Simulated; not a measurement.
Born–Oppenheimer molecular dynamics of H$_{4}$NOSi (7 atoms, charge 0, multiplicity 2). It starts from a relaxed structure.

Method: UKS PBE0-D4/def2-SVP.

```yaml
ensemble: NVT, Langevin thermostat
time_step: 1 fs
steps_asked: 150
set_temperature: 100 K
friction: 0.001 /fs
seed: 480950
```

First frame:

```xyz
7
Properties=species:S:1:pos:R:3
N -0.694 0.540 -0.578
Si 0.294 0.158 0.797
O 1.637 -0.689 0.276
H -0.350 1.164 -1.302
H -1.691 0.675 -0.440
H -0.613 -0.655 1.687
H 1.479 -1.260 -0.486
```

Problem. What does the run give?

Solution. The run went to its last step.

- steps done: 150
- time covered: 150 fs
- mean temperature over the second half: 61 K
- spread of the potential energy over the second half: 0.8 meV per atom
- mean potential energy of the second half above the start: 3.4 meV per atom

The mean temperature of the second half is 39 % below the set value. A run of 0.15 ps of so small a system gives no equilibrium averages.

Problem. What happens to the structure?

Solution. The same pairs are bonded in the first frame and the last. Pairs count as bonded within 1.25 times the sum of covalent radii (0.12 Å more for H–H). This is one draw of velocities; another would differ in detail.

Problem. How do temperature and energy run in time?

Solution. 
| time (fs) | T (K) | potential energy less start (eV) |
| --- | --- | --- |
| 0 | 86 | 0.000 |
| 5 | 74 | 0.013 |
| 10 | 55 | 0.032 |
| 15 | 51 | 0.037 |
| 20 | 54 | 0.032 |
| 25 | 59 | 0.023 |
| 30 | 57 | 0.024 |
| 35 | 51 | 0.027 |
| 40 | 52 | 0.027 |
| 45 | 53 | 0.028 |
| 50 | 53 | 0.028 |
| 55 | 61 | 0.022 |
| 60 | 52 | 0.031 |
| 65 | 48 | 0.036 |
| 70 | 49 | 0.036 |
| 75 | 61 | 0.023 |
| 80 | 66 | 0.017 |
| 85 | 68 | 0.017 |
| 90 | 52 | 0.026 |
| 95 | 55 | 0.024 |
| 100 | 62 | 0.023 |
| 105 | 66 | 0.017 |
| 110 | 64 | 0.020 |
| 115 | 57 | 0.027 |
| 120 | 52 | 0.031 |
| 125 | 61 | 0.026 |
| 130 | 64 | 0.020 |
| 135 | 58 | 0.025 |
| 140 | 61 | 0.026 |
| 145 | 60 | 0.029 |
| 150 | 65 | 0.022 |

The run took 5.1 min on 1 thread of AMD EPYC 7R43 64-Core Processor (Zen 3), on a shared host, peak memory 0.17 GiB.
